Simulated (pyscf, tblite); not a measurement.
# Routes from `[NH3]` + `[GaH]` [singlet]

Candidate steps break at most two bonds and form at most two. Each was searched with GFN2-xTB (tblite) first. PySCF, gas phase, ωB97X-D3(BJ)/def2-SVP geometries. Energies: ωB97M-D3(BJ)/def2-TZVP, eV, from the separated reactants, singlet surface; ΔG‡ with ideal gas, 1 atm, RRHO with modes under 100 cm⁻¹ raised to 100, one conformer, R ln 2 for chiral ones without a mode under 150 cm⁻¹.

```json
[
 {"products": "H₂N–Ga [singlet] + H₂", "type": "four-centre exchange", "ΔE‡": "0.63", "ΔE": "-0.61", "ΔG‡ 298 K": "0.90", "ΔG‡ 900 K": "1.60", "ν‡ (cm⁻¹)": "1518i"},
 {"products": "H₂N–GaH₂", "type": "insertion", "ΔE‡": "1.69", "ΔE": "-1.15", "ΔG‡ 298 K": "1.96", "ΔG‡ 900 K": "2.71", "ν‡ (cm⁻¹)": "1545i"}
]
```

Row 1: On the reactant side the descent ends in a bound adduct, 0.60 eV under the separated species and 1.15 eV under the saddle at ωB97X-D3(BJ)/def2-TZVP. Row 2: On the reactant side the descent ends in a bound adduct, 0.60 eV under the separated species and 2.19 eV under the saddle at ωB97X-D3(BJ)/def2-TZVP. 

Candidates for which no direct saddle was found, with how the search ended (this doesn't prove that none exists):
- HN=GaH + H₂: search ended on a saddle between other species

Plain bond fissions and candidates not yet searched are not listed, and one of them may be faster. Each barrier is that of the saddle found; lower ones may exist. Elements up to Kr have no core potential and no relativistic terms here.
